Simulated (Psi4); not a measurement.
C2H6O, triplet, at the geometry of the source list (a higher spin typed on purpose: for a closed-shell molecule this is an excited state). Base run: R2SCAN/3-21G (Psi4).

Geometry (Å):
```xyz
9

C     -0.8693     0.2268     0.2046
C      0.3909    -0.3548    -0.4272
O      1.5555     0.3585    -0.0785
H     -1.7419    -0.3246    -0.1335
H     -0.9801     1.2707    -0.0767
H     -0.8165     0.1621     1.2906
H      0.4936    -1.4138    -0.1456
H      0.3339    -0.2917    -1.5161
H      1.6338     0.3667     0.8823
```
Charge 0, spin multiplicity 3.
Orbitals are unrestricted.
All else is at Psi4's defaults (density fitting, Cartesian functions).
Base energy -153.80392 Eh.

Variants of this job, named by their change:

```csv
change,ΔE vs base (µEh),SCF cycles,grid points,basis functions
base,0.0,11,192789,39
puream = true,-55.4,11,192789,39
guess = huckel,0.0,11,192789,39
dft_radial_points = 99,-15.6,11,253286,39
dft_nuclear_scheme = becke,-8.2,11,191635,39
df_basis_scf = cc-pvqz-jkfit,98.6,11,192789,39
damping_percentage = 20,0.1,19,192789,39
e_convergence = 1e-8,0.0,11,192789,39
scf_type = mem_df,0.0,11,192789,39
cholesky_tolerance = 1e-3 (with scf_type cd),-1426,11,192789,39
dft_pruning_scheme = treutler,3.8,11,106035,39
dft_radial_points = 35,524,11,91633,39
scf_initial_accelerator = ediis,0.0,11,192789,39
```

Open shells are given as the SCF converged; they aren't shown to be the lowest states, and a large step between rows can be another state.
